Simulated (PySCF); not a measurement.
# Bond dissociation energies of succinonitrile

Parent: succinonitrile, `N#CCCC#N` (C4H4N2). Atom numbers as in the mapped SMILES `[N:1]#[C:2][CH2:3][CH2:4][C:5]#[N:6]`.

Level of theory: PBE0-D3(BJ)/def2-TZVP single points in PySCF, grid level 2; every species was optimised with PBE0-D3(BJ)/def2-SVP. Zero-point and thermal terms (298.15 K, 1 bar) come from unscaled GFN2-xTB harmonic frequencies, with soft modes damped to free rotors in the entropy. These were taken at the GFN2-xTB minima.

| bond | r / Å | radicals | BDE(298 K) / kcal/mol | BDFE / kcal/mol | D₀ / kcal/mol | Dₑ / kcal/mol |
| --- | --- | --- | --- | --- | --- | --- |
| C3–C4 | 1.536 | `[CH2]C#N` + `[CH2]C#N` | 69.3 | 56.5 | 68.0 | 74.9 |
| C3–H | 1.101 | `N#C[CH]CC#N` + H• | 89.4 | 80.3 | 87.9 | 96.4 |

Homolysis to relaxed radicals in the gas phase; the table need not hold every single bond outside rings.

Weakest of these: C3–C4 (69.3 kcal/mol); strongest: C3–H (89.4 kcal/mol).

Note: radicals beside a multiple bond are drawn in one resonance form, and their spin spreads.

Hardware: 1 thread of Arm Neoverse V2, shared with other jobs. Command: `OMP_NUM_THREADS=1 python redox_run.py task.json out`. Structures, frequencies and single points: 100 s.
